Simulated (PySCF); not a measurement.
## Löwdin shares of the frontier orbitals

Compound: C4H7N.
Numbering: `[CH3:1][C:2]1=[N:3][C@H:4]1[CH3:5]` (hydrogens: H6, H7, H8 on C1; H9 on C4; H10, H11, H12 on C5)

Geometry (PBE0-D3(BJ)/def2-SVP, Å), atoms numbered from 1 in this order:
```xyz
12
C4H7N angstrom
C      1.771    0.459    0.009
C      0.496   -0.019    0.565
N     -0.107   -0.122    1.661
C     -0.825   -0.594    0.408
C     -2.014    0.182   -0.092
H      1.588    1.246   -0.739
H      2.416    0.855    0.806
H      2.291   -0.362   -0.510
H     -0.915   -1.687    0.312
H     -2.940   -0.153    0.401
H     -2.147    0.051   -1.178
H     -1.893    1.257    0.110
```

The calculation used TDDFT PBE0/def2-SVPD, vertical, gas phase, core orbitals frozen in the response (PySCF).

Kohn–Sham orbitals with the atoms that hold most of them (Löwdin shares over 4%, at most four atoms; ? is withheld):

```json
{"orbital": "LUMO+2", "ε (eV)": "1.42", "atoms": "C5 29%, H10 13%, H11 12%, C1 11%"}
{"orbital": "LUMO+1", "ε (eV)": "0.68", "atoms": "C1 32%, H6 13%, C2 11%, H8 10%"}
{"orbital": "LUMO", "ε (eV)": "-0.08", "atoms": "?"}
{"orbital": "HOMO", "ε (eV)": "?", "atoms": "?"}
{"orbital": "HOMO-1", "ε (eV)": "-8.12", "atoms": "N3 35%, C2 20%, C4 16%, C5 10%"}
{"orbital": "HOMO-2", "ε (eV)": "-9.79", "atoms": "N3 33%, C5 15%, C2 12%, C4 12%"}
{"orbital": "HOMO-3", "ε (eV)": "-10.73", "atoms": "C5 34%, H12 16%, N3 15%, H10 10%"}
```

Question: Give the leading atoms of the LUMO.

Answer: N3 (bonded to 2 C) 38%; C2 (bonded to 2 C and N) 36%; C1 (bonded to C and 3 H) 9%; C4 (bonded to 2 C, N and H) 5%. By element: carbon 50% or more, nitrogen 38%.

Question: Give the leading atoms of the HOMO.

Answer: N3 (bonded to 2 C) 38%; C4 (bonded to 2 C, N and H) 26%; C2 (bonded to 2 C and N) 18%; C5 (bonded to C and 3 H) 5%. By element: carbon 49% or more, nitrogen 38%.

Question: What is the HOMO energy, and the HOMO–LUMO gap?

Answer: ε(HOMO) = -7.34 eV; the gap is 7.26 eV (0.2668 hartree).

Question: The HOMO–LUMO gap is 7.26 eV. Where does the response calculation put the lowest singlet, and from which orbitals?

Answer: S1 is at 5.28 eV (f = 0.0004), 1.98 eV below the gap, made of HOMO→LUMO (99%). 

Question: One configuration dominates each of S1, S2, S4 and S5. Which, and how do the shares of the two leading atoms of either orbital change from the occupied to the empty one?

Answer: 
- S1 (5.28 eV, f 0.0004), HOMO→LUMO (99%): N3 38% → 38%, C4 26% → 5%, C2 18% → 36%
- S2 (6.88 eV, f 0.019), HOMO→LUMO+1 (74%): N3 38% → at most 10%, C4 26% → at most 10%, C1 at most 6% → 32%, H6 at most 6% → 13%
- S4 (7.67 eV, f 0.0091), HOMO-2→LUMO (76%): N3 33% → 38%, C5 15% → at most 6%, C2 12% → 36%
- S5 (7.70 eV, f 0.0026), HOMO-1→LUMO+1 (85%): N3 35% → at most 10%, C2 20% → 11%, C1 at most 11% → 32%, H6 at most 11% → 13%

Löwdin shares depend on the basis, the more so with diffuse functions.

Cost: the TDDFT PBE0/def2-SVPD run behind this (12 atoms in its input) took 36 s of wall time on one thread (processor not recorded).
